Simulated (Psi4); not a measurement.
# doublet [C2HCl3]+: levels of theory compared

Wanted: a comparison of 4 runs (U-r2SCAN/6-31G*, U-wB97M-V/6-31G*, UBHLYP/6-31G*, UM06-2X/6-31G*) of doublet [C2HCl3]+. 

The results are computed with Psi4 1.11.

## (1) The structure to begin with

[C2HCl3]+ has 6 atoms, charge +1, and is taken as a doublet. As SMILES of the parent species, `ClC=C(Cl)Cl`. The shape is that of a PBE0-D4/def2-TZVP optimisation. That shape belongs to the parent species and isn't relaxed for this state.

Bond lengths: Cl1–C2 1.701 Å, C2–C3 1.329 Å, C3–Cl4 1.702 Å, C3–Cl5 1.714 Å, C2–H6 1.081 Å. Angles: Cl1–C2–C3 123.8°, C2–C3–Cl4 124.1°, C2–C3–Cl5 120.1°, Cl4–C3–Cl5 115.8°, Cl1–C2–H6 115.6°, C3–C2–H6 120.6°.

## (2) Energy and gradient at U-r2SCAN/6-31G(d) (spherical functions) (run 1)

input.in reads:

```
memory 2200 mb

molecule m {
  1 2
  Cl
  C 1 R2
  C 2 R3 1 A3
  Cl 3 R4 2 A4 1 D4
  Cl 3 R5 2 A5 1 D5
  H 2 R6 3 A6 4 D6

  R2 = 1.701383
  R3 = 1.329033
  A3 = 123.84581
  R4 = 1.701881
  A4 = 124.09636
  D4 = -0.00679
  R5 = 1.713583
  A5 = 120.08406
  D5 = 179.99304
  R6 = 1.080767
  A6 = 120.55577
  D6 = 179.99209
  symmetry c1
}

set {
  basis 6-31G*
  reference uks
  puream true
  e_convergence 1e-09
  d_convergence 1e-08
  scf_type pk
  dft_radial_points 99
  dft_spherical_points 590
  maxiter 100
}

energy_value, wavefunction = gradient("r2scan", return_wfn=True)
oeprop(wavefunction, "MULLIKEN_CHARGES", "QUADRUPOLE", "WIBERG_LOWDIN_INDICES")
print_variables()
```

On the command line:

```sh
psi4 -i input.in -o input.out -n 1
```

input.out:

```text
[...]
  Running in c1 symmetry.
[...]
  Nuclear repulsion =  319.881900145087911
[...]
  Multiplicity = 2
[...]
  Nalpha       = 32
  Nbeta        = 31
[...]
    Number of basis functions: 84
[...]
   @UKS iter   1: -1456.76637296071067    5.16183e-01   4.52359e-03 ADIIS/DIIS
[...]
   @UKS iter  15: -1456.84340642027064   -2.95586e-12   5.58002e-09 DIIS
[...]
   @S^2 Observed:                7.525145994E-01
[...]
  @UKS Final Energy: -1456.84340642027064
   => Energetics <=
    Nuclear Repulsion Energy =            319.8819001450879114
    One-Electron Energy =               -2630.6775846695859400
    Two-Electron Energy =                 949.4615170256759029
    DFT Exchange-Correlation Energy =     -95.5092389214486133
    Empirical Dispersion Energy =           0.0000000000000000
    VV10 Nonlocal Energy =                  0.0000000000000000
    Total Energy =                      -1456.8434064202706395
[...]
  -Total Gradient:
     Atom            X                  Y                   Z
    ------   -----------------  -----------------  -----------------
       1        0.000000884881    -0.000163115986    -0.022736666989
       2        0.000001102470    -0.058594432073     0.061851360204
       3       -0.000000291202     0.082528779418    -0.053502925157
       4       -0.000002250318    -0.014279600547    -0.002270022692
       5        0.000002627582    -0.004556478235     0.017786789227
       6       -0.000002047560    -0.006192375069    -0.001635205642
[...]
```

It took 35 s on 1 thread of AMD EPYC 9R45 (Zen 5), shared host; peak memory 1.1 GiB.

## (3) A single-point energy at U-wB97M-V/6-31G(d) (spherical functions) (run 2)

input.json reads:

```json
{
 "schema_name": "qcschema_input",
 "schema_version": 1,
 "molecule": {
  "schema_name": "qcschema_molecule",
  "schema_version": 2,
  "symbols": ["Cl", "C", "C", "Cl", "Cl", "H"],
  "geometry": [-0.16261093, -3.49695709, 2.0251628, 0.50476475, -0.4691812, 1.17406794, -0.31851334, 0.60261476, -0.94280326, -2.16029711, -0.88567684, -3.11904966, 0.46534506, 3.67064182, -1.6201, 1.67131158, 0.57857745, 2.48272218],
  "molecular_charge": 1,
  "molecular_multiplicity": 2,
  "fix_symmetry": "c1"
 },
 "driver": "energy",
 "model": {
  "method": "wb97m-v",
  "basis": "6-31G*"
 },
 "keywords": {
  "reference": "uks",
  "puream": true,
  "e_convergence": 1e-09,
  "d_convergence": 1e-08,
  "scf_type": "pk",
  "dft_radial_points": 99,
  "dft_spherical_points": 590,
  "maxiter": 100
 }
}
```

On the command line:

```sh
psi4 --qcschema input.json -n 1 --memory 2200MB
```

stdout:

```text
[...]
  Running in c1 symmetry.
[...]
  Nuclear repulsion =  319.881880899650184
[...]
  Multiplicity = 2
[...]
  Nalpha       = 32
  Nbeta        = 31
[...]
    Number of basis functions: 84
[...]
   @UKS iter   1: -1456.83137491370917    3.82793e-01   3.27560e-03 ADIIS/DIIS
[...]
   @UKS iter  16: -1456.87858999276023   -9.09495e-13   3.97876e-09 DIIS
[...]
   @S^2 Observed:                7.533244979E-01
[...]
  @UKS Final Energy: -1456.87858999276023
   => Energetics <=
    Nuclear Repulsion Energy =            319.8818808996501843
    One-Electron Energy =               -2630.4324611311599256
    Two-Electron Energy =                 926.6942026177822527
    DFT Exchange-Correlation Energy =     -73.2795699084855272
    Empirical Dispersion Energy =           0.0000000000000000
    VV10 Nonlocal Energy =                  0.2573575294527164
    Total Energy =                      -1456.8785899927602259
[...]
 Multipole Moments:
 ------------------------------------------------------------------------------------
     Multipole            Electronic (a.u.)      Nuclear  (a.u.)        Total (a.u.)
 ------------------------------------------------------------------------------------
 L = 1.  Multiply by 2.5417464519 to convert [e a0] to [Debye]
 Dipole X            :         -0.8989730            1.2792536            0.3802806
 Dipole Y            :         -0.3957743            0.4645847            0.0688104
 Dipole Z            :         -1.2797169            1.8860095            0.6062927
 Magnitude           :                                                    0.7189847
[...]
```

The result, in JSON:

```text
{
 "driver": "energy",
 "model": {
  "method": "wb97m-v",
  "basis": "6-31G*"
 },
 "success": true,
 "return_result": -1456.8785899927602,
 "properties": {
  "calcinfo_nbasis": 84,
  "calcinfo_nmo": 84,
  "calcinfo_nalpha": 32,
  "calcinfo_nbeta": 31,
  "calcinfo_natom": 6,
  "nuclear_repulsion_energy": 319.8818808996502,
  "return_energy": -1456.8785899927602,
  "scf_one_electron_energy": -2630.43246113116,
  "scf_two_electron_energy": 926.6942026177823,
  "scf_vv10_energy": 0.2573575294527164,
  "scf_xc_energy": -73.27956990848553,
  "scf_dipole_moment": [0.3802806416886443, 0.06881041701934981, 0.6062926815313885],
  "scf_total_energy": -1456.8785899927602,
  "scf_iterations": 16
 }
}
```

Run time: 68 s. Hardware: 1 thread of AMD EPYC 9R45 (Zen 5), shared host; peak memory 1.2 GiB.

## (4) Energy and forces at UBHLYP/6-31G(d) (spherical functions) (run 3)

job.inp reads:

```
memory 2200 mb

molecule m {
  1 2
  Cl    -0.086050    -1.850510     1.071670
  C      0.267110    -0.248280     0.621290
  C     -0.168550     0.318890    -0.498910
  Cl    -1.143180    -0.468680    -1.650530
  Cl     0.246250     1.942420    -0.857320
  H      0.884420     0.306170     1.313800
  symmetry c1
  no_reorient
  no_com
}

set basis 6-31G*
set reference uks
set puream true
set e_convergence 1e-09
set d_convergence 1e-08
set scf_type pk
set dft_radial_points 99
set dft_spherical_points 590
set maxiter 100

result, w = gradient("bhhlyp", return_wfn=True)
oeprop(w, "MULLIKEN_CHARGES", "LOWDIN_CHARGES", "QUADRUPOLE")
print_variables()
```

On the command line:

```sh
psi4 job.inp job.out -n 1
```

job.out:

```text
[...]
  Running in c1 symmetry.
[...]
  Nuclear repulsion =  319.881880798963266
[...]
  Multiplicity = 2
[...]
  Nalpha       = 32
  Nbeta        = 31
[...]
    Number of basis functions: 84
[...]
   @UKS iter   1: -1456.89051289511440    4.03012e-01   2.44797e-03 DIIS/ADIIS
[...]
   @UKS iter  16: -1456.91810749750425   -4.09273e-12   8.65736e-09 DIIS
[...]
   @S^2 Observed:                7.538184836E-01
[...]
  @UKS Final Energy: -1456.91810749750425
   => Energetics <=
    Nuclear Repulsion Energy =            319.8818807989632660
    One-Electron Energy =               -2630.6340496577804515
    Two-Electron Energy =                 902.9150133654439969
    DFT Exchange-Correlation Energy =     -49.0809520041308573
    Empirical Dispersion Energy =           0.0000000000000000
    VV10 Nonlocal Energy =                  0.0000000000000000
    Total Energy =                      -1456.9181074975042520
[...]
  -Total Gradient:
     Atom            X                  Y                   Z
    ------   -----------------  -----------------  -----------------
       1       -0.006462495988    -0.028835831574     0.007924696828
       2       -0.018535659461     0.054784823940    -0.067851889656
       3        0.033044113102    -0.043247269710     0.085114496855
       4       -0.012067651626    -0.007180998491    -0.015954328096
       5        0.003321458973     0.023248001173    -0.009616934684
       6        0.000696940571     0.001224237400     0.000382942460
[...]
```

It took 16 s on 1 thread of AMD EPYC 9R45 (Zen 5), shared host; peak memory 0.94 GiB.

## (5) A single-point energy at UM06-2X/6-31G(d) (spherical functions) (run 4)

calc.inp reads:

```
memory 2200 MB

molecule mol {
  1 2
  Cl    -0.086050    -1.850510     1.071670
  C      0.267110    -0.248280     0.621290
  C     -0.168550     0.318890    -0.498910
  Cl    -1.143180    -0.468680    -1.650530
  Cl     0.246250     1.942420    -0.857320
  H      0.884420     0.306170     1.313800
  symmetry c1
  no_reorient
  no_com
}

set basis 6-31G*
set reference uks
set puream true
set e_convergence 1e-09
set d_convergence 1e-08
set scf_type pk
set dft_radial_points 99
set dft_spherical_points 590
set maxiter 100

energy('m06-2x')
```

On the command line:

```sh
psi4 -i calc.inp -o calc.out -n 1
```

calc.out:

```text
[...]
  Running in c1 symmetry.
[...]
  Nuclear repulsion =  319.881880798963266
[...]
  Multiplicity = 2
[...]
  Nalpha       = 32
  Nbeta        = 31
[...]
    Number of basis functions: 84
[...]
   @UKS iter   1: -1456.84403516179577    4.48078e-01   2.57474e-03 DIIS/ADIIS
[...]
   @UKS iter  15: -1456.87228053100580   -4.54747e-13   8.55798e-09 DIIS
[...]
   @S^2 Observed:                7.541802152E-01
[...]
  @UKS Final Energy: -1456.87228053100580
   => Energetics <=
    Nuclear Repulsion Energy =            319.8818807989632660
    One-Electron Energy =               -2630.6951426713831097
    Two-Electron Energy =                 899.2559059617029789
    DFT Exchange-Correlation Energy =     -45.3149246202890694
    Empirical Dispersion Energy =           0.0000000000000000
    VV10 Nonlocal Energy =                  0.0000000000000000
    Total Energy =                      -1456.8722805310060266
[...]
 Multipole Moments:
 ------------------------------------------------------------------------------------
     Multipole            Electronic (a.u.)      Nuclear  (a.u.)        Total (a.u.)
 ------------------------------------------------------------------------------------
 L = 1.  Multiply by 2.5417464519 to convert [e a0] to [Debye]
 Dipole X            :         28.7072468          -28.7897508           -0.0825039
 Dipole Y            :         10.6256716          -10.7246871           -0.0990155
 Dipole Z            :         42.1913172          -42.2674665           -0.0761493
 Magnitude           :                                                    0.1496986
[...]
```

Wall time 27 s (1 thread of AMD EPYC 9R45 (Zen 5), shared host); peak memory 1.1 GiB.

## (6) All runs side by side

| run | level | task | energy (Eh) | HOMO energy (eV) | LUMO energy (eV) | ⟨S²⟩ | wall time |
| --- | --- | --- | --- | --- | --- | --- | --- |
| 1 | U-r2SCAN/6-31G* (spherical functions) | gradient | -1456.843406 | -13.15 | -12.12 | 0.753 | 35 s |
| 2 | U-wB97M-V/6-31G* (spherical functions) | energy | -1456.878590 | -16.09 | -9.53 | 0.753 | 68 s |
| 3 | UBHLYP/6-31G* (spherical functions) | gradient | -1456.918107 | -15.23 | -10.60 | 0.754 | 16 s |
| 4 | UM06-2X/6-31G* (spherical functions) | energy | -1456.872281 | -15.20 | -10.80 | 0.754 | 27 s |

## (7) Outcome

| quantity | value |
| --- | --- |
| run 4: total energy | -1456.87228 Eh |
| run 4: HOMO energy (highest over α and β) | -15.20 eV |
| run 4: LUMO energy (lowest over α and β) | -10.80 eV |
| run 4: ⟨S²⟩ | 0.754 |

In words: Totals of different functionals can't be ranked against each other. All runs together took 2.4 min, the longest 68 s.
